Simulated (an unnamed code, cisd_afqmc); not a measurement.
System: Ga, charge 0, doublet.

Wanted: first ionisation energy (Ga+ (singlet) against Ga (doublet)), in eV. Radicals and triplets start from unrestricted determinants; spin-orbit coupling is neglected. Correlated methods leave the cores frozen (noble-gas shells, and filled d and f shells in the p block). No relativity. AFQMC is phaseless with a CISD trial state; ± is one standard error, without the phaseless bias. Outlying blocks are dropped, and bars are widened where a walk drifts. Over all cases where full CI ran beside it in this data, AFQMC minus full CI had a median of +0.1 mEh and passed +0.4 mEh in a tenth of the cases. CBS(X,Y): correlation extrapolated as X^-3, Hartree-Fock from the larger set. A bracket is a step between two methods taken in the basis named. For partners of very few electrons the exact lower level stands in for a higher one.

Measured: 6.00 eV (NIST values in pymatgen's periodic table), between the lowest fine-structure levels.

```json
[
 {"level": "HF/aug-cc-pVDZ", "program": "unnamed code", "first ionisation energy (eV)": "5.56", "error against that value": "-0.44"},
 {"level": "B3LYP/def2-TZVPD", "program": "unnamed code", "first ionisation energy (eV)": "6.00", "error against that value": "0.00"},
 {"level": "PBE0/def2-TZVPD", "program": "unnamed code", "first ionisation energy (eV)": "6.00", "error against that value": "0.00"},
 {"level": "r2SCANh/def2-TZVPD", "program": "unnamed code", "first ionisation energy (eV)": "6.12", "error against that value": "0.12"},
 {"level": "MP2/aug-cc-pVTZ", "program": "unnamed code", "first ionisation energy (eV)": "5.76", "error against that value": "-0.24"},
 {"level": "MP2/CBS(aug-cc-pVTZ,aug-cc-pVQZ)", "program": "unnamed code", "first ionisation energy (eV)": "5.82", "error against that value": "-0.18"},
 {"level": "CCSD/aug-cc-pVDZ", "program": "unnamed code", "first ionisation energy (eV)": "5.77", "error against that value": "-0.23"},
 {"level": "AFQMC/CISD/aug-cc-pVTZ", "program": "cisd_afqmc", "first ionisation energy (eV)": "5.85 ± 0.01", "error against that value": "-0.15"},
 {"level": "CCSD(T)/CBS(aug-cc-pVTZ,aug-cc-pVQZ) + [AFQMC/CISD - CCSD(T)]/aug-cc-pVQZ", "program": "unnamed code + cisd_afqmc", "first ionisation energy (eV)": "5.89 ± 0.01", "error against that value": "-0.11"}
]
```

The unnamed code is an electronic-structure program.
